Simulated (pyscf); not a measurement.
Single points on ωB97X-D3(BJ)/def2-SVP structures (PySCF, gas phase).

Task: For F–C•(F)–O–Si(F)(F)–F (SMILES F[C](F)O[Si](F)(F)F) → O=C•–F (SMILES O=[C]F) + F–Si(F)(F)–F (SMILES F[Si](F)(F)F), an elimination (doublet surface; C–F, O–Si broken, F–Si formed), PBE/def2-TZVP gives ΔE‡ = 1.13 eV and ΔE = -0.37 eV (zero: the reactant's lowest minimum found). In which direction and how far do r²SCAN/def2-TZVP, PBE0-D3(BJ)/def2-TZVP, ωB97M-D3(BJ)/def2-TZVP move these?

Result: r²SCAN: ΔE‡ = 1.20 eV, ΔE = -0.20 eV; PBE0-D3(BJ): ΔE‡ = 1.36 eV, ΔE = -0.12 eV; ωB97M-D3(BJ): ΔE‡ = 1.29 eV, ΔE = -0.32 eV. PBE's barrier lies under all of them, by 0.08 to 0.23 eV. Its reaction energy lies under all of them, by 0.05 to 0.25 eV. One saddle was located; it need not be the lowest between these sides.
